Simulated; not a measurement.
# HAlC, triplet along the scale of all distances

Starting geometry (PBE0/def2-TZVP stationary point for this spin, not checked as a minimum):

```yaml
atoms:
  - { symbol: Al, position_ang: [0.0000, 0.0000, 0.1051] }
  - { symbol: C, position_ang: [0.0000, 0.0000, -1.8111] }
  - { symbol: H, position_ang: [0.0000, 0.0000, 1.7060] }
```

From there all distances are scaled together; atoms are numbered as listed. Energies are in eV, counted from the starting geometry at the same level.

Basis 6-31G. Only valence electrons are correlated (noble-gas cores frozen). Prefix R: restricted or restricted open-shell reference; prefix U: unrestricted. Active spaces: valence = (8e, 9o) chosen from the atoms' valence shells.

Unrestricted rows (U) aren't spin-pure: their determinants' ⟨S²⟩ exceeds S(S+1) by up to 0.87, so they mix in states of higher spin, at the starting point too. Coupled cluster chose its determinant by trial CCSD, here up to 0.25 eV above the lowest Hartree–Fock solution of its kind. Runs in a small pair space aren't shown, since their orbitals change along the scan. A value is left out where its run failed or describes another state than the reference as far as symmetry and spin tell, or, spin-broken singlets apart, can't be checked. The reference follows the lowest state, whose symmetry changes from Π to Σ⁻ or Δ between 0.895 and 1.000.

Full CI is exact within this basis and frozen core; it isn't the basis-set limit. The frozen core follows each run's orbitals, which can shift R against U totals by a few meV.

```tsv
scale of all distances	full CI	error UCCSD(T)	error RCCSDT	error UCCSDT	error UCCSDT(Q)	error UCCSDTQ	error MRCISD+Q (valence space)
0.895	0.649	-0.018	-0.004	-0.005	0.003	0.000	0.005
1.000	0.000	0.000	0.000	0.000	0.000	0.000	0.000
1.124	0.032	0.027	0.000	0.001	-0.005	0.000	0.003
1.280	0.754	0.045*	-0.002	0.005	0.001	0.000	0.003
1.508	1.849	0.021	0.001	0.002	0.008	0.000	0.012
1.730	2.618	-0.005	-0.001	-0.003	0.009	0.000	0.032
2.017	3.270	-0.025	-0.007	-0.008	0.007	0.000	0.014
2.418	–	–	–	–	–	–	–
```

An asterisk marks runs whose energy the program itself flagged as in doubt.

Errors are those of relative energies. In total energy the starting point itself misses full CI by: UCCSD(T) 0.069, RCCSDT 0.016, UCCSDT 0.014, UCCSDT(Q) -0.005, UCCSDTQ 0.001, MRCISD+Q (valence space) 0.014 eV.

Spread of the error over the points with a reference, to 2.017 (largest less smallest): UCCSDTQ 0.001, RCCSDT 0.007, UCCSDT 0.012, UCCSDT(Q) 0.014, MRCISD+Q (valence space) 0.032, UCCSD(T) 0.070 eV.

Going outwards, the relative energy of UCCSD(T) first misses by more than 0.043 eV (1 kcal/mol) at 1.280.

MRCISD+Q (valence space) stays parallel to the reference within 0.032 eV over the points shown.

Time and hardware: 192 timed runs behind this (inputs of 3 atoms; 1 unconverged or failed) lasted 1.9 s to 5.8 min of wall time each (median 15 s), on one thread of Intel Xeon at 2.5 GHz. For example: PBE0/6-31G (8 runs), 2.4 to 20 s each; PBE/6-31G (8 runs), 2.7 to 21 s each; CCSD(T)/6-31G (16 runs), 7 to 44 s each; CCSDT(Q)/6-31G (16 runs), 14 to 66 s each; CCSDTQ/6-31G (16 runs), 87 s to 5.8 min each. Launch command: `dft run in.yaml --threads 1 --pin off --events-out ev --progress --plain --max-ram 2393MiB`. This isn't a like-for-like benchmark. The hosts were shared, so the times are rough. The program was a development build.
